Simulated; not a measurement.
The input, for the program:

```yaml
crystal:
  periodic: [false, false, false]
  atoms:
    - {symbol: N, position_ang: [0.000000, 0.000000, -1.829133]}
    - {symbol: Si, position_ang: [0.000000, 0.000000, -0.222533]}
    - {symbol: Si, position_ang: [0.000000, 0.000000, 2.051667]}
basis:
  gaussian: {orbitals: cc-pVDZ}
total_charge: 1
magnetization: {spin_polarized: false}
correlation: {method: ccsd_t, electrons: outside_noble_gas}
```

```sh
$ dft run in.yaml --threads 1 --pin off --events-out ev --progress --plain --max-ram 2393MiB
```

Output:

```
506 factors; integrals over basis functions are off by at most 6.7e-4 eV
mean field evaluation 1: about -17168.7238 eV, gradient 8.5e1 eV
mean field evaluation 2: about -17168.9212 eV, gradient 8.4e1 eV
mean field evaluation 4: about -17185.1440 eV, gradient 3.4e1 eV
mean field evaluation 8: about -17191.8183 eV, gradient 5.6e-1 eV
mean field evaluation 16: about -17191.8558 eV, gradient 3.7e-3 eV
mean field evaluation 32: about -17168.7238 eV, gradient 8.5e1 eV
mean field evaluation 64: about -17191.9719 eV, gradient 1.7e0 eV
mean field evaluation 96: about -17177.8374 eV, gradient 1.6e-2 eV
mean field evaluation 128: about -17182.5123 eV, gradient 1.0e1 eV
mean field evaluation 160: about -17174.7450 eV, gradient 1.6e1 eV
...
mean field evaluation 832: about -17187.5783 eV, gradient 3.8e-2 eV
mean field evaluation 864: about -17190.1216 eV, gradient 7.5e0 eV
mean field -17192.04146730 eV, -631.7958707390 hartree, gradient 3.3e-6 eV, S^2 0.000000; 9 other end points of the search recorded, 0 dependent functions left out; unrestricted orbitals would lower it
mean field evaluation 896: about -17193.6631 eV, gradient 7.0e-2 eV
determinant -17192.04146730 eV, -631.7958707390 hartree, with singles and doubles -17202.08345408 eV, -632.1649069466 hartree
determinant -17191.85575137 eV, -631.7890458046 hartree, with singles and doubles -17202.05341502 eV, -632.1638030314 hartree
determinant -17189.44778822 eV, -631.7005547908 hartree, with singles and doubles -17197.50448405 eV, -631.9966329018 hartree
determinant -17177.83741614 eV, -631.2738814867 hartree, with singles and doubles -17186.72934774 eV, -631.6006539458 hartree
determinant -17192.04146730 eV, -631.7958707390 hartree, with singles and doubles -17202.15476548 eV, -632.1675275922 hartree
determinant -17191.85575137 eV, -631.7890458046 hartree, with singles and doubles -17202.07215455 eV, -632.1644916966 hartree
mean field evaluation 928: about -17191.8558 eV, gradient 2.8e-6 eV
mean field evaluation 960: about -17191.8558 eV, gradient 1.1e-3 eV
mean field evaluation 992: about -17168.8690 eV, gradient 6.0e1 eV
mean field evaluation 1024: about -17194.4656 eV, gradient 3.2e-1 eV
mean field evaluation 1056: about -17194.2681 eV, gradient 1.6e0 eV
mean field evaluation 1088: about -17189.7968 eV, gradient 6.3e0 eV
unrestricted determinant -17194.49638306 eV, -631.8860872292 hartree, S^2 1.7199
11 core orbitals not correlated: weight in the atoms' cores, before any rotation towards them, 1.000 or more for the frozen orbitals, at most 0.000 for the correlated occupied ones
reference -17191.85575137 eV, -631.7890458046 hartree; 6, 6 occupied and 33, 33 virtual orbitals, 506 factors
second order -10.63801562 eV of doubles, -0.00000000 eV of singles
cycle   1  -10.21640425 eV  change   -1.1e-6 eV  update   2.4e-6
perturbative correction -1.02430733 eV, -0.0376425999 hartree
WARN: the results are in doubt because among natural orbitals full CI differs from the method by -0.136 eV
Total energy: -17203.09646295 eV, -632.2021343358 hartree
In doubt: among natural orbitals full CI differs from the method by -0.136 eV
```

Ran on 1 thread of Arm Neoverse V1, shared host: 7.5 s wall, 0.11 GiB peak host memory.
